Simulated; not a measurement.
**C3H6FN: rigid torsion scan from a Python script**

Wanted for C3H6FN: a rigid torsion scan. SMILES: CC(F)=CN.

Computed with the Python package of the program. Level of theory: Hartree-Fock/def2-SVP.

### 1 The system

Bond lengths: C1–C2 1.473 Å, C2–F3 1.331 Å, C2–C4 1.269 Å, C4–N5 1.410 Å, C1–H6 1.164 Å, C1–H7 1.115 Å, C1–H8 1.058 Å, C4–H9 1.159 Å, N5–H10 0.989 Å, N5–H11 0.994 Å. Angles (14 of 15 angles, heavy atoms first): C1–C2–F3 116.4°, C1–C2–C4 127.7°, F3–C2–C4 116.0°, C2–C4–N5 130.5°, C2–C1–H6 110.3°, C2–C1–H7 111.4°, C2–C1–H8 114.8°, C2–C4–H9 119.7°, N5–C4–H9 109.6°, C4–N5–H10 114.4°, C4–N5–H11 108.6°, H6–C1–H7 103.9°, H6–C1–H8 108.1°, H7–C1–H8 107.7°.

The script holds or builds the structure itself.

### 2 The code

run_torsion.py reads:

```python
"""Rigid torsion scan of C3H6FN."""

import dft as az
from ase import Atoms


def main() -> None:
    atoms = Atoms(["C", "C", "F", "C", "N", "H", "H", "H", "H", "H", "H"], positions=[
        (0.6952, 1.1274, 1.0767),
        (0.4697, -0.0184, 0.1792),
        (1.5399, -0.748, -0.1284),
        (-0.6244, -0.3859, -0.3492),
        (-0.9164, -1.4916, -1.1735),
        (-0.2959, 1.7169, 1.2373),
        (1.3804, 1.876, 0.6157),
        (1.0849, 0.8761, 2.0275),
        (-1.603, 0.1837, -0.1001),
        (-1.6039, -1.3168, -1.863),
        (-0.0611, -1.8763, -1.5016),
    ])

    # relax first, so that the scan starts from a minimum
    first = az.Crystal.molecule_from_ase(atoms).calculation()
    first = first.basis(gaussian="def2-SVP")
    first = first.functional("hf")
    first = first.relax(force_tolerance=0.02, max_steps=80)
    atoms.positions = first.run().report["positions_ang"]

    start = atoms.get_dihedral(1, 3, 4, 9)
    energies = {}
    for turn in range(0, 360, 40):
        turned = atoms.copy()
        turned.set_dihedral(1, 3, 4, 9, start + turn, indices=[4, 9, 10])
        model = az.Crystal.molecule_from_ase(turned).calculation()
        model = model.basis(gaussian="def2-SVP").functional("hf")
        energies[round((start + turn) % 360)] = model.run().report["free_energy_ev"]
    floor = min(energies.values())
    print("dihedral C1-C3-N4-H9 (deg)   E - E(min) (kcal/mol)")
    for angle, e in sorted(energies.items()):
        print(f"{angle:8d} {23.060548 * (e - floor):14.3f}  " + "#" * int(30 * (e - floor) / max(max(energies.values()) - floor, 1e-9)))


if __name__ == "__main__":
    main()
```

### 3 The calls as engine input

The engine receives this input (first run):

```yaml
crystal:
  periodic: [false, false, false]
  atoms:
    - { symbol: C, position_ang: [0.6952, 1.1274, 1.0767] }
    - { symbol: C, position_ang: [0.4697, -0.0184, 0.1792] }
    - { symbol: F, position_ang: [1.5399, -0.748, -0.1284] }
    - { symbol: C, position_ang: [-0.6244, -0.3859, -0.3492] }
    - { symbol: "N", position_ang: [-0.9164, -1.4916, -1.1735] }
    - { symbol: H, position_ang: [-0.2959, 1.7169, 1.2373] }
    - { symbol: H, position_ang: [1.3804, 1.876, 0.6157] }
    - { symbol: H, position_ang: [1.0849, 0.8761, 2.0275] }
    - { symbol: H, position_ang: [-1.603, 0.1837, -0.1001] }
    - { symbol: H, position_ang: [-1.6039, -1.3168, -1.863] }
    - { symbol: H, position_ang: [-0.0611, -1.8763, -1.5016] }
basis:
  gaussian:
    orbitals: def2-SVP
hamiltonian:
  xc: hf
relax:
  f_tol: 0.02
  max_steps: 80
```

### 4 Running it

Launch:

```console
> python run_torsion.py
```

The program printed:

```text
dihedral C1-C3-N4-H9 (deg)   E - E(min) (kcal/mol)
      20          0.870  ####
      60          3.596  ##################
     100          5.770  ##############################
     140          5.501  ############################
     180          2.479  ############
     220          0.000
     260          2.529  #############
     300          4.730  ########################
     340          2.116  ###########
```

Wall time 23 s (1 thread of Arm Neoverse V1, shared host); peak memory 0.26 GiB.

### 5 How the relaxation of run 0 went

Step by step:

```
step  energy from step 1 (eV)  largest force component (eV/Å)
   1                   0.0000                          7.2653
   2                  -0.4293                          1.4981
   3                  -0.4628                          0.1872
   4                  -0.4653                          0.1194
   5                  -0.4659                          0.1102
   6                  -0.4666                          0.0198
```

Step 1 is the start.

Before: Bond lengths: C1–C2 1.473 Å, C2–F3 1.331 Å, C2–C4 1.269 Å, C4–N5 1.410 Å, C1–H6 1.164 Å, C1–H7 1.115 Å, C1–H8 1.058 Å, C4–H9 1.159 Å, N5–H10 0.989 Å, N5–H11 0.994 Å. Angles (14 of 15 angles, heavy atoms first): C1–C2–F3 116.4°, C1–C2–C4 127.7°, F3–C2–C4 116.0°, C2–C4–N5 130.5°, C2–C1–H6 110.3°, C2–C1–H7 111.4°, C2–C1–H8 114.8°, C2–C4–H9 119.7°, N5–C4–H9 109.6°, C4–N5–H10 114.4°, C4–N5–H11 108.6°, H6–C1–H7 103.9°, H6–C1–H8 108.1°, H7–C1–H8 107.7°.

After: Bond lengths: C1–C2 1.489 Å, C2–F3 1.344 Å, C2–C4 1.320 Å, C4–N5 1.393 Å, C1–H6 1.089 Å, C1–H7 1.092 Å, C1–H8 1.092 Å, C4–H9 1.082 Å, N5–H10 1.001 Å, N5–H11 1.001 Å. Angles (14 of 15 angles, heavy atoms first): C1–C2–F3 112.9°, C1–C2–C4 128.6°, F3–C2–C4 118.5°, C2–C4–N5 125.7°, C2–C1–H6 110.7°, C2–C1–H7 110.5°, C2–C1–H8 110.7°, C2–C4–H9 118.3°, N5–C4–H9 116.0°, C4–N5–H10 113.7°, C4–N5–H11 113.3°, H6–C1–H7 108.7°, H6–C1–H8 108.6°, H7–C1–H8 107.6°.

Run 0 is this relaxation; the runs after it count from 1.

### 6 The engine's runs

The 9 runs, in the order started:

| run | turn (°) | energy from run 1 (eV) | SCF cycles | CPU time (s) |
| --- | --- | --- | --- | --- |
| 1 | 0 | 0.0000 | 12 | 0.69 |
| 2 | 40 | 0.1097 | 12 | 0.69 |
| 3 | 80 | 0.2051 | 12 | 0.7 |
| 4 | 120 | 0.0918 | 12 | 0.69 |
| 5 | 160 | 0.0377 | 12 | 0.69 |
| 6 | 200 | 0.1559 | 12 | 0.7 |
| 7 | 240 | 0.2502 | 12 | 0.68 |
| 8 | 280 | 0.2386 | 12 | 0.69 |
| 9 | 320 | 0.1075 | 12 | 0.7 |

### 7 What came out

```
              quantity     value
         runs compared         9
       range of energy  0.250 eV
lowest point, turn (°)         0
```

In words: The lowest point lies at a turn of 0°, the highest 0.250 eV (24.1 kJ/mol) above it at 240°. The grid can miss the true lowest and highest points, and the rest of the molecule is held rigid. Run 0: The relaxation took 5 moves; the largest shift is 0.103 Å, of atom 4 (C). The scan is rigid and the energies are electronic, in a modest basis. With rigid groups the curve can differ much from the relaxed path, the start wasn't checked as a minimum of this torsion, and equivalent turns needn't return to the same energy.
